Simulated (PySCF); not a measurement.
Q: What does the GFN2-xTB structure of InChI=1S/C3H6O2/c4-3-1-5-2-3/h3-4H,1-2H2 look like in three dimensions?

A: 
```xyz
11
C3H6O2 angstrom
O     -0.8454    1.5052    0.4483
C     -0.0964    0.3437    0.5920
C      1.0918    0.1199   -0.3619
O      0.5433   -1.1265   -0.7970
C     -0.6441   -0.9605   -0.0182
H     -1.0895    1.6168   -0.4792
H      0.1539    0.2757    1.6510
H      1.1522    0.8456   -1.1801
H      2.0745    0.0005    0.0979
H     -0.8055   -1.7920    0.6703
H     -1.5292   -0.8258   -0.6491
```

Any rigid rotation of these coordinates is as good. Atoms count from 1 in this order. Of the pairs four or more bonds apart, H6···H8 is among the closest relative to their van der Waals radii: 2.47 Å, 103 % of the sum of Bondi's values. O4 (cyclic ether oxygen) is bent (angle 93.0°). The 3 C–O bonds span 1.389 Å (O1–C2, drawn single) to 1.430 Å (O4–C5, drawn single), a spread of 0.041 Å. The 4-membered ring C2–C3–O4–C5 has internal angles of 84.6° to 93.0° (sum 360°, against 360° for a flat polygon); it is almost planar, 0.02 Å rms from its mean plane, widest ring torsion 4°.

Bonds between heavy atoms (Å): O1–C2 1.389, C2–C3 1.540, C3–O4 1.430, O4–C5 1.430, C2–C5 1.540.

Structure optimised with GFN2-xTB, isolated species.

Point group: Cs (tolerance 0.08 Å). Whether it is a minimum is left open (no frequencies). One conformer, not necessarily the lowest (H–O1–C2–C3 49°).

The numbers are calculated, not measured.

Timing: the TDDFT PBE0/def2-SVPD run behind this (11 atoms in its input) took 14 s of wall time on one thread (processor not recorded).
